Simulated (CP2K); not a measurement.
# C2F4 (tetrafluoroethylene): B3LYP/6-31G(d) (spherical functions)

What is the vertical ionisation energy of C2F4 (tetrafluoroethylene) at B3LYP/6-31G* (spherical functions)? 

The results are computed with CP2K 2026.2.

1 further run of the same task is left out (set aside as unsound or not needed).

## Step 1: The molecule

The species is C2F4 (6 atoms), meant as a singlet with charge 0. As SMILES, `FC(F)=C(F)F`. The shape is that of a PBE0-D4/def2-TZVP optimisation.

Bond lengths: F1–C2 1.310 Å, C2–F3 1.310 Å, C2–C4 1.320 Å, C4–F5 1.310 Å, C4–F6 1.310 Å. Angles: F1–C2–F3 113.3°, F1–C2–C4 123.4°, F3–C2–C4 123.4°, C2–C4–F5 123.4°, C2–C4–F6 123.4°, F5–C4–F6 113.3°.

## Step 2: A single-point energy at B3LYP/6-31G(d) (spherical functions)

The input, job.inp:

```
&GLOBAL
 PROJECT job
 RUN_TYPE ENERGY
 PRINT_LEVEL MEDIUM
&END GLOBAL

&FORCE_EVAL
 METHOD QUICKSTEP
 &DFT
  BASIS_SET_FILE_NAME ./6_31gs.basis
  POTENTIAL_FILE_NAME POTENTIAL
  &QS
   METHOD GAPW
   EPS_DEFAULT 1.0E-10
  &END QS
  ! real-space grids
  &MGRID
   CUTOFF 280
   REL_CUTOFF 50
   NGRIDS 4
  &END MGRID
  ! isolated system
  &POISSON
   PERIODIC NONE
   POISSON_SOLVER MULTIPOLE
  &END POISSON
  ! SCF settings
  &SCF
   SCF_GUESS ATOMIC
   EPS_SCF 1.0E-06
   MAX_SCF 50
   &OT
    MINIMIZER DIIS
    PRECONDITIONER FULL_ALL
   &END OT
   &OUTER_SCF
    EPS_SCF 1.0E-06
    MAX_SCF 8
   &END OUTER_SCF
  &END SCF
  &XC
   &XC_FUNCTIONAL
    &HYB_GGA_XC_B3LYP
    &END HYB_GGA_XC_B3LYP
   &END XC_FUNCTIONAL
   &HF
    FRACTION 0.2
    &SCREENING
     EPS_SCHWARZ 1.0E-10
    &END SCREENING
    &MEMORY
     MAX_MEMORY 1050
    &END MEMORY
   &END HF
  &END XC
  &PRINT
   &MOMENTS
    PERIODIC F
    REFERENCE COM
    MAX_MOMENT 1
   &END MOMENTS
   &MO_CUBES
    NLUMO 1
    NHOMO -1
    WRITE_CUBE F
   &END MO_CUBES
   &LOWDIN ON
   &END LOWDIN
   &HIRSHFELD OFF
   &END HIRSHFELD
   &MO_MOLDEN ON
    NDIGITS 8
    NLUMO 1
   &END MO_MOLDEN
  &END PRINT
 &END DFT
 &SUBSYS
  &CELL
   ABC 9.3 10 8.7
   PERIODIC NONE
  &END CELL
  &COORD
   F      5.812200     3.876150     3.649650
   C      4.845500     4.370450     4.383350
   F      4.305500     3.490050     5.189950
   C      4.454600     5.629450     4.316550
   F      4.994500     6.509950     3.510050
   F      3.487800     6.123750     5.050250
  &END COORD
  &KIND F
   BASIS_SET 6-31Gs
   POTENTIAL ALL
   LEBEDEV_GRID 194
   RADIAL_GRID 100
  &END KIND
  &KIND C
   BASIS_SET 6-31Gs
   POTENTIAL ALL
   LEBEDEV_GRID 194
   RADIAL_GRID 100
  &END KIND
 &END SUBSYS
&END FORCE_EVAL
```

Run with:

```
$ OMP_NUM_THREADS=1 cp2k.psmp -i job.inp > job.out 2>&1
```

What it wrote:

```text
CP2K| version string:                                       CP2K version 2026.2
[...]
 GLOBAL| Method name                                                        CP2K
[...]
 GLOBAL| Run type                                                         ENERGY
[...]
 DFT| Spin restricted Kohn-Sham (RKS) calculation                            RKS
 DFT| Multiplicity                                                             1
[...]
 DFT| Charge                                                                   0
[...]
 FUNCTIONAL| HYB_GGA_XC_B3LYP:
[...]
 QS| Method:                                                                GAPW
[...]
 QS| Density cutoff [a.u.]:                                                140.0
[...]
 QS| Relative density cutoff [a.u.]:                                        25.0
[...]
                             - Atoms:                                          6
[...]
                             - Spherical basis functions:                     84
[...]
 Number of electrons:                                                         48
[...]
     1 OT DIIS     0.15E+00    3.0     0.41764151      -451.6369513472 -4.52E+02
[...]
     3 OT DIIS     0.15E+00    1.1     0.00000087      -475.4937188597 -3.30E-09
  *** SCF run converged in     3 steps ***
[...]
  Overlap energy of the core charge distribution:               0.00000632377293
  Self energy of the core charge distribution:               -476.47905197729517
  Core Hamiltonian energy:                                    -33.07211616647724
  Hartree energy:                                              64.64467821283620
  Exchange-correlation energy:                                -14.62318894786425
  Hartree-Fock Exchange energy:                               -10.13102152762363
[...]
                     Mulliken Population Analysis
 #  Atom  Element  Kind  Atomic population                           Net charge
       1     F        1          9.252115                             -0.252115
       2     C        2          5.495662                              0.504338
       3     F        1          9.252207                             -0.252207
       4     C        2          5.495669                              0.504331
       5     F        1          9.252178                             -0.252178
       6     F        1          9.252170                             -0.252170
 # Total charge                             48.000000                 -0.000000
[...]
  Dipole moment [Debye]
    X=  0.4117034E-03 Y= -0.1887060E-03 Z= -0.3033735E-03  Total=      0.0005451
[...]
 HOMO - LUMO gap [eV] :    7.812930
 ENERGY| Total FORCE_EVAL ( QS ) energy [hartree]           -475.493718859700834
[...]
```

Wall time 60 s (1 thread of Arm Neoverse V1, shared host); peak memory 0.52 GiB.

## Step 3: The doublet cation

The input, qs.inp:

```
&GLOBAL
    PROJECT_NAME qs
    RUN_TYPE ENERGY
    PRINT_LEVEL MEDIUM
&END GLOBAL

&FORCE_EVAL
    METHOD QS
    &DFT
        BASIS_SET_FILE_NAME ./6_31gs.basis
        POTENTIAL_FILE_NAME POTENTIAL
        CHARGE 1
        MULTIPLICITY 2
        UKS T
        &QS
            METHOD GAPW
            EPS_DEFAULT 1.0E-10
        &END QS
        ! real-space grids
        &MGRID
            CUTOFF 280
            REL_CUTOFF 50
            NGRIDS 4
        &END MGRID
        &POISSON
            PERIODIC NONE
            POISSON_SOLVER MULTIPOLE
        &END POISSON
        &SCF
            SCF_GUESS ATOMIC
            EPS_SCF 1.0E-06
            MAX_SCF 50
            &OT
                MINIMIZER DIIS
                PRECONDITIONER FULL_SINGLE_INVERSE
            &END OT
            &OUTER_SCF
                EPS_SCF 1.0E-06
                MAX_SCF 10
            &END OUTER_SCF
        &END SCF
        &XC
            &XC_FUNCTIONAL
                &HYB_GGA_XC_B3LYP
                &END HYB_GGA_XC_B3LYP
            &END XC_FUNCTIONAL
            &HF
                FRACTION 0.2
                &SCREENING
                    EPS_SCHWARZ 1.0E-10
                &END SCREENING
                &MEMORY
                    MAX_MEMORY 1050
                &END MEMORY
            &END HF
        &END XC
        ! extra output
        &PRINT
            &MOMENTS
                PERIODIC F
                REFERENCE COM
                MAX_MOMENT 1
            &END MOMENTS
            &MO_CUBES
                NLUMO 5
                NHOMO -1
                WRITE_CUBE F
            &END MO_CUBES
            &LOWDIN ON
            &END LOWDIN
            &HIRSHFELD OFF
            &END HIRSHFELD
            &MO_MOLDEN ON
                NDIGITS 8
                NLUMO 5
            &END MO_MOLDEN
        &END PRINT
    &END DFT
    &SUBSYS
        &CELL
            ABC 9.3 10 8.7
            PERIODIC NONE
        &END CELL
        &COORD
            F      5.812200     3.876150     3.649650
            C      4.845500     4.370450     4.383350
            F      4.305500     3.490050     5.189950
            C      4.454600     5.629450     4.316550
            F      4.994500     6.509950     3.510050
            F      3.487800     6.123750     5.050250
        &END COORD
        &KIND F
            BASIS_SET 6-31Gs
            POTENTIAL ALL
            LEBEDEV_GRID 194
            RADIAL_GRID 100
        &END KIND
        &KIND C
            BASIS_SET 6-31Gs
            POTENTIAL ALL
            LEBEDEV_GRID 194
            RADIAL_GRID 100
        &END KIND
    &END SUBSYS
&END FORCE_EVAL
```

Run with:

```
$ OMP_NUM_THREADS=1 cp2k.psmp qs.inp > qs.out
```

What it wrote:

```text
CP2K| version string:                                       CP2K version 2026.2
[...]
 GLOBAL| Method name                                                        CP2K
[...]
 GLOBAL| Run type                                                         ENERGY
[...]
 DFT| Spin unrestricted (spin-polarized) Kohn-Sham calculation               UKS
 DFT| Multiplicity                                                             2
[...]
 DFT| Charge                                                                   1
[...]
 FUNCTIONAL| HYB_GGA_XC_B3LYP:
[...]
 QS| Method:                                                                GAPW
[...]
 QS| Density cutoff [a.u.]:                                                140.0
[...]
 QS| Relative density cutoff [a.u.]:                                        25.0
[...]
                             - Atoms:                                          6
[...]
                             - Spherical basis functions:                     84
[...]
 Number of electrons:                                                         24
[...]
     1 OT DIIS     0.80E-01    3.9     0.29596231      -447.7437498606 -4.48E+02
[...]
     8 OT DIIS     0.80E-01    1.9     0.00000022      -475.1310642377 -2.92E-11
  *** SCF run converged in     8 steps ***
[...]
  Overlap energy of the core charge distribution:               0.00000632377293
  Self energy of the core charge distribution:               -476.47905197729517
  Core Hamiltonian energy:                                    -34.00774073190070
  Hartree energy:                                              65.52282437903474
  Exchange-correlation energy:                                -14.30305219738453
  Hartree-Fock Exchange energy:                               -10.02999515546262
[...]
                     Mulliken Population Analysis
 #  Atom  Element  Kind  Atomic population (alpha,beta) Net charge  Spin moment
       1     F        1         4.599412     4.512085    -0.111496     0.087327
       2     C        2         2.801128     2.475770     0.723103     0.325358
       3     F        1         4.599450     4.512137    -0.111587     0.087312
       4     C        2         2.801141     2.475774     0.723086     0.325367
       5     F        1         4.599435     4.512122    -0.111557     0.087312
       6     F        1         4.599436     4.512112    -0.111548     0.087323
 # Total charge and spin       24.000000    23.000000     1.000000     1.000000
[...]
  Dipole moment [Debye]
    X=  0.4626999E-03 Y= -0.2165753E-03 Z= -0.3134334E-03  Total=      0.0005994
[...]
 HOMO - LUMO gap [eV] :    6.422630
 ENERGY| Total FORCE_EVAL ( QS ) energy [hartree]           -475.131064237734165
[...]
```

Wall time 5.2 min (1 thread of Arm Neoverse V1, shared host); peak memory 0.62 GiB.

## Step 4: Outcome

At B3LYP/6-31G* (spherical functions):

| quantity | value |
| --- | --- |
| singlet C2F4: total energy | -475.49372 Eh |
| singlet C2F4: dipole moment | 0.00 D |
| singlet C2F4: HOMO energy | -6.78 eV |
| singlet C2F4: LUMO energy | 1.03 eV |
| singlet C2F4: HOMO–LUMO gap | 7.81 eV |
| doublet cation: total energy | -475.13106 Eh |
| doublet cation: HOMO energy (highest over α and β) | -15.87 eV |
| doublet cation: LUMO energy (lowest over α and β) | -12.93 eV |
| doublet cation: ⟨S²⟩ | 0.751 |
| vertical ionisation energy (to the doublet cation) | 9.868 eV |

The vertical ionisation energy comes to 9.87 eV (228 kcal/mol). The negative HOMO energy of the first species, 6.78 eV, lies 3.09 eV below that difference.
